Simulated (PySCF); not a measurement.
Gas-phase reaction: 3 CHCl₂F + CHF₃ = 3 CF₂ + CH₄ + 3 Cl₂

Method: PySCF energies (xtb for GFN2) plus ideal-gas RRHO corrections (1 bar). The comparison is the NASA 1993 polynomial table, which mixes measured and estimated data. After a fit of one offset per element over all species, the range-separated, M06-2X, PBE0/def2-QZVP and CCSD(T)/def2-TZVPP enthalpies, where run, lie to one side of the table for CF₂ (-21 kJ/mol): a fault of the table's entry, another state or a shared error of the levels is possible; this was not checked at source. † marks an energy on the PBE0/def2-TZVP geometry and frequencies; other levels use their own. All species are closed-shell singlets. The table's entry may be an old estimate for CHCl₂F, CHF₃, CF₂ (not checked at source).

GFN2-xTB gives ΔH°(298 K) = 960.5 kJ.

What does PBE/def2-TZVP† give, and where does the table lie?

PBE/def2-TZVP†: 897.8 kJ. Table: 927.4 kJ.
